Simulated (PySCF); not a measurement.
Gas-phase reaction: i-Si₄H₁₀ + 2 Si(CH₃)₄ = 2 C₄H₈ (1-butene) + 3 Si₂H₆

Computed with PySCF and rigid-rotor harmonic-oscillator thermochemistry at 1 bar. S°(298 K) at PBE0/def2-TZVP differs from the NASA 1993 table for C₄H₈ (1-butene) (-15 J/mol/K); whether the harmonic model or the table's entry is off was not settled. † marks an energy on the PBE0/def2-TZVP geometry and frequencies; other levels use their own. MP2 and CCSD(T) freeze the core. 6-31G* has spherical d functions here. All species are closed-shell singlets. B3LYP is the form with VWN-RPA correlation. MP2 isn't extrapolated to the basis-set limit; its ΔH°(298 K) is 471.6 kJ in def2-SVP and 536.2 kJ in def2-TZVPP. CCSD(T) isn't extrapolated to the basis-set limit. The harmonic model lacks anharmonicity and excited electronic states, which grow with temperature; levels with a mode under 35 cm⁻¹ are left out. Internal rotation in i-Si₄H₁₀, Si(CH₃)₄, C₄H₈ (1-butene), Si₂H₆ is treated as a harmonic vibration of one conformer, which makes the entropy rough.

ΔH° and ΔS° at 298 K: B3LYP/6-31G* 426 kJ, 282 J/K; B3LYP/def2-TZVP† 442 kJ, 285 J/K; BLYP/def2-TZVP† 409 kJ, 285 J/K; CCSD(T)/def2-SVP† 422 kJ, 285 J/K; MP2/def2-SVP† 472 kJ, 285 J/K; MP2/def2-TZVPP† 536 kJ, 285 J/K.

Problem. With the heat capacities included, give log10 K (1 bar) at 800, 1200, 1400, 1800, 2500 K from B3LYP/6-31G*, B3LYP/def2-TZVP†, BLYP/def2-TZVP†, CCSD(T)/def2-SVP†, MP2/def2-SVP†, MP2/def2-TZVPP†.

Solution. 
| T (K) | B3LYP/6-31G* | B3LYP/def2-TZVP† | BLYP/def2-TZVP† | CCSD(T)/def2-SVP† | MP2/def2-SVP† | MP2/def2-TZVPP† |
|---|---|---|---|---|---|---|
| 800 | -13.8 | -14.7 | -12.6 | -13.4 | -16.6 | -20.9 |
| 1200 | -5.0 | -5.6 | -4.2 | -4.7 | -6.9 | -9.7 |
| 1400 | -2.5 | -3.0 | -1.8 | -2.3 | -4.1 | -6.5 |
| 1800 | 0.8 | 0.4 | 1.3 | 0.9 | -0.5 | -2.4 |
| 2500 | 3.9 | 3.6 | 4.2 | 4.0 | 2.9 | 1.6 |
